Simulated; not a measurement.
Born–Oppenheimer molecular dynamics of CH6Si (8 atoms, charge 0, multiplicity 1). It starts at the highest image of a converged band. Of that band: Neighbouring images differ by up to 1.5 eV, so the band resolves the path poorly. A vibrational analysis at the climbing image gives one clearly imaginary mode, 1189i cm⁻¹: a first-order saddle point.

The calculation used an electronic-structure code, RKS B3LYP-D4/def2-SVP.

| Property | Result |
| --- | --- |
| ensemble | NVE (velocity Verlet) |
| time step | 0.5 fs |
| steps asked | 200 |
| starting velocities drawn for | 300 K |
| seed | 3266 |

First frame:

```xyz
8
Properties=species:S:1:pos:R:3
Si 0.263 0.015 -0.492
C 1.007 -0.001 1.709
H 0.051 -0.280 2.164
H 1.783 -0.733 1.966
H 1.308 1.017 1.985
H 1.589 -0.008 0.246
H -0.558 1.204 -0.111
H -0.541 -1.214 -0.204
```

(1) How far do the bonds stretch over the last three quarters of this one trajectory? (Pairs bonded in most of those frames.)

Results:

(1) 
```csv
bond,mean (Å),spread (Å),shortest,longest
Si1–H7,1.534,0.033,1.49,1.59
Si1–H8,1.541,0.040,1.47,1.60
C2–H3,1.101,0.024,1.04,1.15
C2–H4,1.100,0.018,1.07,1.13
C2–H5,1.101,0.031,1.05,1.15
C2–H6,1.151,0.131,0.95,1.34
```

Mean temperature of the second half: 869 K. The conserved energy stayed within 1.1 meV per atom of its start (net change -0.12 meV per atom), so the integration is sound. The kinetic energy rose, since the run started high on the potential surface and went downhill. It ends in pieces (CH4 + H2Si), so much of that is their flight and rotation, not heat. A run of 0.1 ps of so small a system gives no equilibrium averages. The orbitals stay closed-shell, which can raise the energy where a bond breaks towards radicals; this wasn't checked here.

Run time: 2.5 min on 1 thread of Intel(R) Xeon(R) 6975P-C (Granite Rapids), on a shared host, peak memory 0.12 GiB.
